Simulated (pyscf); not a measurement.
Addition: propyne (HC≡C–CH₃) + Br atom (Br•) -> •HC=C(CH₃)–Br

Gas phase, doublet surface, charge 0. Bonds broken: none. Bonds formed: C2–Br8. Single points on ωB97X-D3(BJ)/def2-SVP structures (PySCF, gas phase).

Transition state (Å):

```xyz
8

C     -0.4751     0.6928    -0.4257
C     -0.4861    -0.5903     0.3075
C     -0.8754    -1.7535     0.4991
H      0.5372     0.9054    -0.7971
H     -1.1753     0.6363    -1.2723
H     -0.7717     1.5117     0.2447
H     -1.0668    -2.7573     0.8424
Br     1.0447    -0.2861     2.0433
```

One imaginary mode, 353i cm⁻¹; descent along it reached the two sides named, in the forms told below.

```tsv
bond	change	reactant side (Å)	saddle	product side
C2–Br8	forms	2.9	2.334	1.934
```

Electronic energies relative to the separated reactants (kcal/mol):

```csv
level,barrier,reaction energy,reverse barrier
ωB97X-D3(BJ)/def2-TZVP,-5.4,-11.2,5.8
PBE/def2-TZVP,-11.3,-14.6,3.2
r²SCAN/def2-TZVP,-11.8,-16.8,5.0
B3LYP-D3(BJ)/def2-TZVP,-7.6,-9.9,2.3
PBE0-D3(BJ)/def2-TZVP,-9.1,-15.1,6.0
M06-2X/def2-TZVP,-1.6,-6.0,4.4
ωB97M-D3(BJ)/def2-TZVP,-2.3,-5.9,3.5
HF/def2-TZVP,8.5,-0.7,9.2
```

With ωB97M-D3(BJ)/def2-TZVP energies and thermal terms (ideal gas, 1 atm, RRHO with modes under 100 cm⁻¹ raised to 100, one conformer, R ln 2 for chiral ones without a mode under 150 cm⁻¹), in kcal/mol:

```json
[
 {"T (K)": "298", "ΔH‡": "-3.2", "ΔG‡": "3.7", "ΔH": "-6.0", "ΔG": "+1.3"},
 {"T (K)": "600", "ΔH‡": "-3.4", "ΔG‡": "10.8", "ΔH": "-5.9", "ΔG": "+8.7"},
 {"T (K)": "900", "ΔH‡": "-3.6", "ΔG‡": "17.9", "ΔH": "-5.6", "ΔG": "+15.9"},
 {"T (K)": "1200", "ΔH‡": "-3.8", "ΔG‡": "25.1", "ΔH": "-5.2", "ΔG": "+23.0"}
]
```

On the reactant side the descent ends in what is likely a three-electron adduct, which functionals tend to overbind, 8.5 kcal/mol under the separated species and 3.1 kcal/mol under the saddle at ωB97X-D3(BJ)/def2-TZVP. At ωB97X-D3(BJ)/def2-TZVP, B3LYP-D3(BJ), PBE0-D3(BJ), M06-2X, ωB97M-D3(BJ) the saddle lies under the separated reactants, which points to a path from their complex (located at ωB97X-D3(BJ) alone). At PBE, r²SCAN this geometry lies under the reactants; that is no barrier but a single point on another level's saddle. The same reactants have a lower exit, to H₃C–C•=CH–Br (no saddle found, reaction energy -9.4 kcal/mol at ωB97M-D3(BJ)/def2-TZVP, against -5.9 kcal/mol here). •HC=C(CH₃)–Br lies 22.5 kcal/mol over its isomer •H₂C–CH=CH–Br (electronic energy, ωB97M-D3(BJ)/def2-TZVP). This is the saddle that the search found; another between the same sides may lie lower. Left out: orbital degeneracy and the spin-orbit lowering of Br, which is large for Br, Se, Te and I. Elements up to Kr have no core potential and no relativistic terms here.
